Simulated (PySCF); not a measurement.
Gas-phase reaction: 2 t-C2H2Cl2 ⇌ CCl4 + C3H4 (cyclic)

Computed with PySCF and rigid-rotor harmonic-oscillator thermochemistry at 1 bar. † marks an energy on the PBE0/def2-TZVP geometry and frequencies; other levels use their own. MP2 freezes the core. 6-31G* has spherical d functions here. All species are closed-shell singlets. B3LYP is the form with VWN-RPA correlation. MP2 isn't extrapolated to the basis-set limit; its ΔH°(298 K) is 166.3 kJ in def2-SVP and 175.1 kJ in def2-TZVPP. The harmonic model lacks anharmonicity and excited electronic states, which grow with temperature; levels with a mode under 35 cm⁻¹ are left out.

| level | ΔE electronic, kJ | ΔH°(298 K), kJ | ΔS°(298 K), J/K | ΔG°(1400 K), kJ |
|---|---|---|---|---|
| B3LYP/6-31G* | 217 | 211 | -28 | 246 |
| BLYP/def2-TZVP† | 215 | 209 | -28 | 245 |
| HF/6-31G* | 244 | 236 | -29 | 274 |
| MP2/def2-SVP† | 172 | 166 | -28 | 202 |
| MP2/def2-TZVPP† | 181 | 175 | -28 | 210 |
| PBE/def2-TZVP† | 193 | 187 | -28 | 222 |
| PBE0/def2-TZVP | 193 | 187 | -28 | 222 |
| r2SCAN/def2-TZVP† | 195 | 190 | -28 | 225 |
| LDA/def2-TZVP† | 176 | 171 | -28 | 206 |
| ωB97M-V/def2-TZVP† | 184 | 178 | -28 | 213 |
ΔH° is lowest at MP2/def2-SVP† and highest at HF/6-31G*. No reference value is set beside these.
